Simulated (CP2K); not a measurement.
# C2H6Mg (SMILES [CH3][Mg][CH3]): GFN1-xTB

Aim: the energy difference between two shapes of C2H6Mg at GFN1-xTB, from 2 runs. 

Program for the calculation: CP2K 2026.2.

1 further run of the same task is left out (it didn't finish).

## 1. The system as given

C2H6Mg: 9 atoms, total charge 0, spin state singlet. SMILES: `[CH3][Mg][CH3]`. Geometry: a GFN2-xTB relaxation, a rough one for these elements and not checked as a minimum.

Bond lengths: C1–Mg2 2.126 Å, Mg2–C3 2.126 Å, C1–H4 1.090 Å, C1–H5 1.093 Å, C1–H6 1.092 Å, C3–H7 1.091 Å, C3–H8 1.093 Å, C3–H9 1.092 Å. Some angles: C1–Mg2–C3 122.0°, Mg2–C1–H4 116.4°, Mg2–C1–H5 105.7°, Mg2–C1–H6 111.2°, Mg2–C3–H7 115.8°, Mg2–C3–H8 105.1°, Mg2–C3–H9 112.3°, H4–C1–H5 107.9°, H4–C1–H6 107.7°, H5–C1–H6 107.6°.

## 2. Energy and gradient at GFN1-xTB

mol.inp

```
&GLOBAL
  PROJECT_NAME mol
  RUN_TYPE ENERGY_FORCE
  PRINT_LEVEL MEDIUM
&END GLOBAL

&FORCE_EVAL
  METHOD QUICKSTEP
  &DFT
    CHARGE 0
    MULTIPLICITY 1
    &QS
      METHOD XTB
      EPS_DEFAULT 1.0E-10
      &XTB
        GFN_TYPE TBLITE
        &TBLITE
          METHOD GFN1
        &END TBLITE
        CHECK_ATOMIC_CHARGES F
      &END XTB
    &END QS
    &POISSON
      PERIODIC NONE
      POISSON_SOLVER ANALYTIC
    &END POISSON
    &SCF
      SCF_GUESS ATOMIC
      EPS_SCF 1.0E-06
      MAX_SCF 150
      ADDED_MOS 2
      &DIAGONALIZATION
        ALGORITHM STANDARD
      &END DIAGONALIZATION
      &MIXING
        METHOD DIRECT_P_MIXING
        ALPHA 0.4
      &END MIXING
      &SMEAR ON
        METHOD FERMI_DIRAC
        ELECTRONIC_TEMPERATURE [K] 300
      &END SMEAR
    &END SCF
    &PRINT
      &MOMENTS
        PERIODIC F
        REFERENCE COM
        MAX_MOMENT 1
      &END MOMENTS
      &MO ON
        ENERGIES T
        OCCUPATION_NUMBERS T
        NDIGITS 6
        &EACH
          QS_SCF 0
        &END EACH
        ADD_LAST NUMERIC
      &END MO
      &HIRSHFELD OFF
      &END HIRSHFELD
    &END PRINT
  &END DFT
  &SUBSYS
    &CELL
      ABC [angstrom] 19.4 20.5 19.8
      PERIODIC NONE
    &END CELL
    &COORD
      UNIT bohr
      C     -1.8194283     2.3227947    -1.9083777
      Mg    -1.7489982    -0.7629958     0.6639553
      C      1.6959536    -2.3807337     1.9509155
      H     -3.3602921     2.3419754    -3.2758969
      H     -0.0423110     2.2159684    -2.9555317
      H     -1.8451664     4.1283713    -0.9077488
      H      1.7684813    -4.4406674     1.9695671
      H      3.1335061    -1.7072353     0.6295245
      H      2.2182361    -1.7174776     3.8335929
    &END COORD
    &TOPOLOGY
      &CENTER_COORDINATES
      &END CENTER_COORDINATES
    &END TOPOLOGY
  &END SUBSYS
  &PRINT
    &FORCES ON
    &END FORCES
  &END PRINT
&END FORCE_EVAL
```

On the command line:

```
$ OMP_NUM_THREADS=1 cp2k.psmp -i mol.inp > mol.out 2>&1
```

Log, shortened:

```text
CP2K| version string:                                       CP2K version 2026.2
[...]
 GLOBAL| Method name                                                        CP2K
[...]
 GLOBAL| Run type                                                   ENERGY_FORCE
[...]
                             - Atoms:                                          9
[...]
                             - Spherical basis functions:                     24
[...]
 Number of electrons:                                                         16
[...]
  *** SCF run converged in    13 steps ***
[...]
  Fermi energy:                                                -0.31227037272479
[...]
 TB_DIPOLE| Moment [Debye]         -1.10688769      -0.47830200       0.42801862
 TB_DIPOLE| Derivative [a.u.]       0.00000000       0.00000000       0.00000000
[...]
 ENERGY| Total FORCE_EVAL ( QS ) energy [hartree]             -8.102682069973188
 FORCES| Atomic forces [hartree/bohr]
 FORCES|   Atom     x               y               z               |f|
 FORCES|      1 -5.38001610E-03  1.76474518E-03 -1.13980085E-03   5.77564237E-03
 FORCES|      2  8.99563058E-03  3.90966710E-03 -3.41916880E-03   1.03873761E-02
 FORCES|      3 -8.97427220E-04 -4.40645429E-03  3.63892098E-03   5.78480431E-03
 FORCES|      4 -2.95924162E-04  1.43296548E-04 -5.06714223E-05   3.32674921E-04
 FORCES|      5  1.21742411E-03 -2.81773669E-03  1.03649343E-03   3.23976545E-03
 FORCES|      6 -4.80521041E-04 -5.24030317E-04  1.42127226E-03   1.58918944E-03
 FORCES|      7 -2.49048933E-04 -9.51325089E-05  1.82053880E-04   3.22829956E-04
 FORCES|      8 -1.76645321E-03  1.61190491E-03 -2.22797530E-03   3.26840455E-03
 FORCES|      9 -1.14366403E-03  4.13740079E-04  5.58875818E-04   1.33846570E-03
 FORCES| Sum    -4.09828421E-17  6.02816408E-17  6.03900610E-17
 FORCES| Total atomic force                                       9.46595427E-17
[...]
```

Run time: 0.92 s. Hardware: 1 thread of Intel Xeon Platinum 8488C (Sapphire Rapids), shared host; peak memory 0.19 GiB.

## 3. The distorted shape at the same level

mol.inp

```
&FORCE_EVAL
  METHOD Quickstep
  &DFT
    &QS
      METHOD XTB
      EPS_DEFAULT 1.0E-10
      &XTB
        GFN_TYPE TBLITE
        &TBLITE
          METHOD GFN1
        &END TBLITE
        CHECK_ATOMIC_CHARGES F
      &END XTB
    &END QS
    # no periodic images
    &POISSON
      PERIODIC NONE
      POISSON_SOLVER ANALYTIC
    &END POISSON
    # SCF settings
    &SCF
      SCF_GUESS ATOMIC
      EPS_SCF 1.0E-06
      MAX_SCF 150
      ADDED_MOS 2
      &DIAGONALIZATION
        ALGORITHM STANDARD
      &END DIAGONALIZATION
      &MIXING
        METHOD DIRECT_P_MIXING
        ALPHA 0.4
      &END MIXING
      &SMEAR ON
        METHOD FERMI_DIRAC
        ELECTRONIC_TEMPERATURE [K] 300
      &END SMEAR
    &END SCF
    &PRINT
      &MOMENTS
        PERIODIC F
        REFERENCE COM
        MAX_MOMENT 1
      &END MOMENTS
      &MO ON
        ENERGIES T
        OCCUPATION_NUMBERS T
        NDIGITS 6
        &EACH
          QS_SCF 0
        &END EACH
        ADD_LAST NUMERIC
      &END MO
      &HIRSHFELD OFF
      &END HIRSHFELD
    &END PRINT
  &END DFT
  # atoms, cell and kinds
  &SUBSYS
    &CELL
      ABC 19.5 20.5 19.7
      PERIODIC NONE
    &END CELL
    &COORD
      UNIT bohr
      C     -2.0446043     2.4860065    -1.8256153
      Mg    -1.6072574    -0.6592536     0.7193602
      C      1.6074653    -2.1979310     2.0817204
      H     -3.3470319     2.2749430    -3.2255319
      H      0.0087475     2.1263009    -2.9500949
      H     -1.8938646     4.0490481    -1.0261194
      H      1.8437453    -4.4943111     1.9456545
      H      3.2818363    -1.7229521     0.6165931
      H      2.2855576    -1.6933061     3.7804236
    &END COORD
    &TOPOLOGY
      &CENTER_COORDINATES
      &END CENTER_COORDINATES
    &END TOPOLOGY
  &END SUBSYS
  &PRINT
    &FORCES ON
    &END FORCES
  &END PRINT
&END FORCE_EVAL

&GLOBAL
  PROJECT mol
  RUN_TYPE ENERGY_FORCE
  PRINT_LEVEL MEDIUM
&END GLOBAL
```

On the command line:

```
$ OMP_NUM_THREADS=1 cp2k.psmp -i mol.inp -o mol.out
```

Log, shortened:

```text
CP2K| version string:                                       CP2K version 2026.2
[...]
 GLOBAL| Method name                                                        CP2K
[...]
 GLOBAL| Run type                                                   ENERGY_FORCE
[...]
                             - Atoms:                                          9
[...]
                             - Spherical basis functions:                     24
[...]
 Number of electrons:                                                         16
[...]
  *** SCF run converged in    14 steps ***
[...]
  Fermi energy:                                                -0.30325253689098
[...]
 TB_DIPOLE| Moment [Debye]         -0.98076068      -0.45962598       0.47951082
 TB_DIPOLE| Derivative [a.u.]       0.00000000       0.00000000       0.00000000
[...]
 ENERGY| Total FORCE_EVAL ( QS ) energy [hartree]             -8.047497705735479
 FORCES| Atomic forces [hartree/bohr]
 FORCES|   Atom     x               y               z               |f|
 FORCES|      1  7.81283203E-02 -1.59890827E-01 -6.06903010E-02   1.88022402E-01
 FORCES|      2 -4.09193083E-03  1.20155116E-02 -8.82456180E-03   1.54592790E-02
 FORCES|      3  3.69331929E-02 -7.68703641E-02 -9.21315954E-02   1.25544193E-01
 FORCES|      4 -4.12080057E-02  1.42179008E-03 -3.57598423E-02   5.45791860E-02
 FORCES|      5 -4.59522176E-02  7.15780550E-03  2.82080062E-02   5.43923901E-02
 FORCES|      6  6.50893855E-03  1.46074656E-01  7.13304743E-02   1.62690529E-01
 FORCES|      7 -1.39467008E-02  4.99087362E-02  8.64288260E-03   5.25365762E-02
 FORCES|      8 -3.66149640E-02  1.30176223E-03  2.51385201E-02   4.44330436E-02
 FORCES|      9  2.02433672E-02  1.88809293E-02  6.40864173E-02   6.98093997E-02
 FORCES| Sum     2.42861287E-17 -2.42861287E-17 -1.66533454E-16
 FORCES| Total atomic force                                       1.70038299E-16
[...]
```

Wall time 0.96 s (1 thread of Intel Xeon Platinum 8488C (Sapphire Rapids), shared host); peak memory 0.19 GiB.

## 4. What came out

At GFN1-xTB:

| quantity | value |
| --- | --- |
| first shape: total energy | -8.10268 Eh |
| first shape: dipole moment (from atomic charges alone) | 1.28 D |
| first shape: HOMO energy | -10.17 eV |
| first shape: LUMO energy | -7.60 eV |
| first shape: HOMO–LUMO gap | 2.56 eV |
| first shape: largest force on an atom | 0.534 eV/Å |
| distorted shape: total energy | -8.04750 Eh |
| distorted shape: dipole moment (from atomic charges alone) | 1.18 D |
| distorted shape: HOMO energy | -10.27 eV |
| distorted shape: LUMO energy | -7.36 eV |
| distorted shape: HOMO–LUMO gap | 2.91 eV |
| distorted shape: largest force on an atom | 9.669 eV/Å |
| energy change with the atoms displaced | 1.502 eV |

In words: With the atoms displaced the energy rises by 1.50 eV (145 kJ/mol). The first shape isn't relaxed at this level, so the change isn't measured from a minimum. The largest force (first shape) is 0.53 eV/Å: the shape isn't a stationary point for this species at this level. The dipole (first shape) comes from point charges on the atoms alone, without atomic dipoles, so it is partial. The dipole (distorted shape) comes from point charges on the atoms alone, without atomic dipoles, so it is partial.
